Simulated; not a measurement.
## Molecular dynamics of C2H4N

Input:

```yaml
crystal:
  periodic: [false, false, false]
  atoms:
    - { symbol: H, position_ang: [-0.2808, -0.1201, -0.1764] }
    - { symbol: C, position_ang: [0.893, 0.2884, 0.4506] }
    - { symbol: C, position_ang: [-1.4841, -0.5, -0.768] }
    - { symbol: "N", position_ang: [-2.4898, -0.7766, -1.2268] }
    - { symbol: H, position_ang: [1.1573, -0.5303, 1.0974] }
    - { symbol: H, position_ang: [0.6153, 1.1871, 0.9771] }
    - { symbol: H, position_ang: [1.589, 0.4515, -0.354] }
magnetization:
  spin_polarized: true
  initial_magnetization: 1
basis:
  gaussian: { orbitals: def2-SVP }
hamiltonian:
  xc: pbe0
  dispersion: d4
md:
  timestep: 0.5
  n_steps: 150
  ensemble: nve
  temperature: 100.0
  initial_velocities: maxwell_boltzmann
  seed: 797229
```

Run as:

```bash
$ dft run input.yaml --threads 1 --pin off --max-ram 2048MiB --backend cpu --events-out ev --progress --plain --runs-dir out
```

It starts from a rough guess of a transition structure, not a stationary point.

Output, in part (step lines, the closing report, with atoms numbered from 0):

```
md step     0: t =     0.00 fs  T =   100.0 K  F+E_penalty+E_count = -3618.21376807 eV  E_kin = 0.064630 eV  conserved = -3618.14913807 eV  (30 SCF iters)
md step     1: t =     0.50 fs  T =   112.9 K  F+E_penalty+E_count = -3618.22204835 eV  E_kin = 0.072976 eV  conserved = -3618.14907195 eV  (31 SCF iters)
md step     2: t =     1.00 fs  T =   145.0 K  F+E_penalty+E_count = -3618.24279947 eV  E_kin = 0.093698 eV  conserved = -3618.14910177 eV  (32 SCF iters)
md step     3: t =     1.50 fs  T =   195.5 K  F+E_penalty+E_count = -3618.27557418 eV  E_kin = 0.126370 eV  conserved = -3618.14920392 eV  (38 SCF iters)
md step     4: t =     2.00 fs  T =   262.2 K  F+E_penalty+E_count = -3618.31880130 eV  E_kin = 0.169466 eV  conserved = -3618.14933491 eV  (38 SCF iters)
md step     5: t =     2.50 fs  T =   342.0 K  F+E_penalty+E_count = -3618.37048838 eV  E_kin = 0.221028 eV  conserved = -3618.14946078 eV  (36 SCF iters)
md step     6: t =     3.00 fs  T =   432.0 K  F+E_penalty+E_count = -3618.42882031 eV  E_kin = 0.279228 eV  conserved = -3618.14959214 eV  (36 SCF iters)
md step     7: t =     3.50 fs  T =   529.6 K  F+E_penalty+E_count = -3618.49211230 eV  E_kin = 0.342295 eV  conserved = -3618.14981705 eV  (37 SCF iters)
[... lines left out ...]
Total energy: -3618.42406186 eV, -132.9746316174 hartree
Atom 0 at    -0.722369    -0.367842    -0.457483 Å, force    -3.648080    -0.547569    -1.707195 eV/Å
Atom 1 at     1.607642     0.519492     0.821811 Å, force    -0.335129    -0.022547    -0.460492 eV/Å
Atom 2 at    -1.837172    -0.588135    -0.967398 Å, force     6.594193     1.317933     3.001227 eV/Å
Atom 3 at    -2.840623    -0.902572    -1.387456 Å, force    -2.888142    -0.741389    -1.261442 eV/Å
Atom 4 at     1.452293    -0.456594     1.225980 Å, force     0.060343    -0.845279     0.602729 eV/Å
Atom 5 at     0.956066     1.305036     1.154365 Å, force    -0.234921     0.645611     0.356113 eV/Å
Atom 6 at     1.961434     0.554651    -0.193582 Å, force     0.451736     0.193241    -0.530940 eV/Å
Dipole moment:     0.573627     0.149413     0.248800 e Å
```

The steps, from the saved trajectory:

| time (fs) | T (K) | potential energy less start (eV) | conserved less start (meV/atom) |
| --- | --- | --- | --- |
| 0.0 | 100 | 0.000 | 0.00 |
| 2.5 | 342 | -0.157 | -0.05 |
| 5.0 | 792 | -0.451 | -0.52 |
| 7.5 | 328 | -0.144 | 0.55 |
| 10.0 | 943 | -0.552 | -1.02 |
| 12.5 | 290 | -0.121 | 0.25 |
| 15.0 | 863 | -0.497 | -0.60 |
| 17.5 | 378 | -0.179 | 0.12 |
| 20.0 | 813 | -0.467 | -0.89 |
| 22.5 | 533 | -0.281 | -0.11 |
| 25.0 | 611 | -0.331 | -0.09 |
| 27.5 | 649 | -0.358 | -0.48 |
| 30.0 | 1051 | -0.624 | -1.29 |
| 32.5 | 583 | -0.312 | 0.08 |
| 35.0 | 595 | -0.319 | 0.03 |
| 37.5 | 1172 | -0.701 | -1.15 |
| 40.0 | 686 | -0.378 | 0.08 |
| 42.5 | 820 | -0.467 | -0.25 |
| 45.0 | 563 | -0.300 | -0.06 |
| 47.5 | 911 | -0.530 | -0.84 |
| 50.0 | 384 | -0.180 | 0.47 |
| 52.5 | 1064 | -0.629 | -0.77 |
| 55.0 | 500 | -0.256 | 0.26 |
| 57.5 | 1165 | -0.697 | -1.22 |
| 60.0 | 647 | -0.351 | 0.37 |
| 62.5 | 982 | -0.573 | -0.52 |
| 65.0 | 380 | -0.180 | 0.21 |
| 67.5 | 1066 | -0.630 | -0.88 |
| 70.0 | 317 | -0.134 | 0.96 |
| 72.5 | 923 | -0.538 | -0.86 |
| 75.0 | 427 | -0.210 | 0.13 |

All steps were run. The conserved energy stayed within 1.4 meV per atom of its start (net change 0.13 meV per atom), so the integration is sound. The system heated up, since it started high on the potential surface and ran downhill. A run of 0.075 ps of so small a system gives no equilibrium averages.

The step under study would form H1–C3 and break H1–C2. These pairs go: H1–C3 1.39 → 1.25 Å, H1–C2 1.39 → 2.80 Å. In the last frame they stand as after the step (other bonds may differ from the relaxed reactants and products). It ends as CH3 + HCN (or HNC). Pairs count as bonded within 1.25 times the sum of covalent radii (0.12 Å more for H–H).

Last frame:

```xyz
7
Properties=species:S:1:pos:R:3
H -0.722 -0.368 -0.458
C 1.608 0.519 0.822
C -1.837 -0.588 -0.967
N -2.841 -0.903 -1.387
H 1.452 -0.457 1.226
H 0.956 1.305 1.154
H 1.961 0.555 -0.194
```

The run took 4 min on 1 CPU thread of a shared host.
